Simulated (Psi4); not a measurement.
# C2H5N (SMILES CC[N]): UB3LYP/def2-TZVP (sweep point 3)

Aim: the vertical ionisation energy of C2H5N at UB3LYP/def2-TZVP (sweep point 3), from 2 runs. 

Program for the calculation: Psi4 1.11.

4 further runs of the same task are left out: 4 set aside as unsound or not needed.

## Step 1: The molecule

C2H5N: 8 atoms, total charge 0, spin state triplet. As SMILES, `CC[N]`. Geometry: relaxed at GFN2-xTB.

Bond lengths: C1–C2 1.550 Å, C2–N3 1.348 Å, C1–H4 1.086 Å, C1–H5 1.086 Å, C1–H6 1.086 Å, C2–H7 1.109 Å, C2–H8 1.109 Å. Some angles: C1–C2–N3 114.3°, C1–C2–H7 108.0°, C1–C2–H8 108.0°, N3–C2–H7 109.8°, N3–C2–H8 109.8°, C2–C1–H4 109.5°, C2–C1–H5 109.5°, C2–C1–H6 109.5°, H7–C2–H8 106.5°, H4–C1–H5 109.7°.

## Step 2: The energy at UB3LYP/def2-TZVP (sweep point 3)

Input file job.inp:

```
memory 1.6 GB

molecule {
  0 3
  C     -0.439950     0.588940    -0.300370
  C      0.398270    -0.575080     0.287330
  N      1.708190    -0.294140     0.439970
  H     -1.478720     0.282110    -0.385220
  H     -0.055790     0.854060    -1.281370
  H     -0.366560     1.454920     0.351490
  H      0.277100    -1.454920    -0.377620
  H     -0.042530    -0.855890     1.265800
  symmetry c1
}

set basis def2-TZVP
set reference uks
set puream true
set scf_type pk
set dft_radial_points 99
set dft_spherical_points 590
set d_convergence 0.0001
set e_convergence 0.0001
set maxiter 150

energy('b3lyp')
```

Started as:

```sh
psi4 -i job.inp -o job.out -n 1
```

job.out:

```text
[...]
  Running in c1 symmetry.
[...]
  Nuclear repulsion =   69.599841765202882
[...]
  Multiplicity = 3
[...]
  Nalpha       = 13
  Nbeta        = 11
[...]
    Number of basis functions: 123
[...]
   @UKS iter   1:  -133.59968665126058   -3.45498e-01   6.47111e-03 DIIS/ADIIS
[...]
   @UKS iter   6:  -133.91766018261097   -5.62712e-05   1.52453e-05 DIIS
[...]
   @S^2 Observed:                2.008167782E+00
[...]
    Orbital Energies [Eh]
    ---------------------
    Alpha Occupied:
       1A    -14.352222     2A    -10.208323     3A    -10.183379
       4A     -0.912478     5A     -0.733942     6A     -0.597541
       7A     -0.492892     8A     -0.452357     9A     -0.411720
      10A     -0.393652    11A     -0.367780    12A     -0.270104
      13A     -0.269208
    Alpha Virtual:
      14A      0.035674    15A      0.071338    16A      0.087167
      17A      0.099849    18A      0.122194    19A      0.139481
      20A      0.152751    21A      0.186162    22A      0.217432
      23A      0.256423    24A      0.274551    25A      0.315292
[...]
  @UKS Final Energy:  -133.91766018261097
   => Energetics <=
    Nuclear Repulsion Energy =             69.5998417652028820
    One-Electron Energy =                -317.1327258628799086
    Two-Electron Energy =                 129.4712779903885007
    DFT Exchange-Correlation Energy =     -15.8560540753224348
    Empirical Dispersion Energy =           0.0000000000000000
    VV10 Nonlocal Energy =                  0.0000000000000000
    Total Energy =                       -133.9176601826109732
[...]
 Multipole Moments:
 ------------------------------------------------------------------------------------
     Multipole            Electronic (a.u.)      Nuclear  (a.u.)        Total (a.u.)
 ------------------------------------------------------------------------------------
 L = 1.  Multiply by 2.5417464519 to convert [e a0] to [Debye]
 Dipole X            :          3.0264832           -3.9333225           -0.9068392
 Dipole Y            :         -0.7794929            0.6630358           -0.1164571
 Dipole Z            :          0.8740056           -1.0081624           -0.1341568
 Magnitude           :                                                    0.9240767
[...]
```

It took 24 s on 1 thread of Intel Xeon Platinum 8488C (Sapphire Rapids), shared host; peak memory 0.79 GiB.

## Step 3: The doublet cation, same level

Input file c2h5n.in:

```
memory 1600 MB

molecule {
  1 2
  C     -0.439950     0.588940    -0.300370
  C      0.398270    -0.575080     0.287330
  N      1.708190    -0.294140     0.439970
  H     -1.478720     0.282110    -0.385220
  H     -0.055790     0.854060    -1.281370
  H     -0.366560     1.454920     0.351490
  H      0.277100    -1.454920    -0.377620
  H     -0.042530    -0.855890     1.265800
  units angstrom
  symmetry c1
}

set basis def2-TZVP
set reference uks
set puream true
set scf_type pk
set dft_radial_points 99
set dft_spherical_points 590
set d_convergence 0.0001
set e_convergence 0.0001
set maxiter 150

energy_value, wavefunction = energy("b3lyp", return_wfn=True)
```

Started as:

```sh
psi4 -n 1 c2h5n.in c2h5n.out
```

c2h5n.out:

```text
[...]
  Running in c1 symmetry.
[...]
  Nuclear repulsion =   69.599841765202882
[...]
  Multiplicity = 2
[...]
  Nalpha       = 12
  Nbeta        = 11
[...]
    Number of basis functions: 123
[...]
   @UKS iter   1:  -133.27337746413116   -1.91891e-02   6.13219e-03 DIIS/ADIIS
[...]
   @UKS iter   8:  -133.53808673602074   -2.58955e-05   1.22615e-05 DIIS
[...]
   @S^2 Observed:                7.589361414E-01
[...]
    Orbital Energies [Eh]
    ---------------------
    Alpha Occupied:
       1A    -14.756796     2A    -10.510025     3A    -10.412860
       4A     -1.231580     5A     -0.989378     6A     -0.872791
       7A     -0.769009     8A     -0.733406     9A     -0.695749
      10A     -0.626753    11A     -0.622170    12A     -0.577338
    Alpha Virtual:
      13A     -0.484590    14A     -0.171456    15A     -0.126131
      16A     -0.117047    17A     -0.102257    18A     -0.074390
      19A     -0.067085    20A     -0.060891    21A     -0.014323
      22A      0.020067    23A      0.041446    24A      0.044491
      25A      0.086634    26A      0.092962    27A      0.143861
[...]
  @UKS Final Energy:  -133.53808673602074
   => Energetics <=
    Nuclear Repulsion Energy =             69.5998417652028820
    One-Electron Energy =                -310.2413554755831342
    Two-Electron Energy =                 122.6372253227229550
    DFT Exchange-Correlation Energy =     -15.5337983483634492
    Empirical Dispersion Energy =           0.0000000000000000
    VV10 Nonlocal Energy =                  0.0000000000000000
    Total Energy =                       -133.5380867360207446
[...]
 Multipole Moments:
 ------------------------------------------------------------------------------------
     Multipole            Electronic (a.u.)      Nuclear  (a.u.)        Total (a.u.)
 ------------------------------------------------------------------------------------
 L = 1.  Multiply by 2.5417464519 to convert [e a0] to [Debye]
 Dipole X            :          3.4449364           -3.9333225           -0.4883860
 Dipole Y            :         -1.2622735            0.6630358           -0.5992377
 Dipole Z            :          1.1312249           -1.0081624            0.1230624
 Magnitude           :                                                    0.7827842
[...]
```

Run time: 30 s. Hardware: 1 thread of Intel Xeon Platinum 8488C (Sapphire Rapids), shared host; peak memory 0.79 GiB.

## Step 4: Results

At UB3LYP/def2-TZVP (sweep point 3):

```
                                          quantity          value
                       triplet C2H5N: total energy  -133.91766 Eh
                      triplet C2H5N: dipole moment         2.35 D
 triplet C2H5N: HOMO energy (highest over α and β)       -7.33 eV
  triplet C2H5N: LUMO energy (lowest over α and β)       -2.34 eV
                               triplet C2H5N: ⟨S²⟩          2.008
                      doublet cation: total energy  -133.53809 Eh
doublet cation: HOMO energy (highest over α and β)      -15.71 eV
 doublet cation: LUMO energy (lowest over α and β)      -13.19 eV
                              doublet cation: ⟨S²⟩          0.759
vertical ionisation energy (to the doublet cation)      10.329 eV
```

In words: The vertical ionisation energy comes to 10.33 eV (238 kcal/mol).
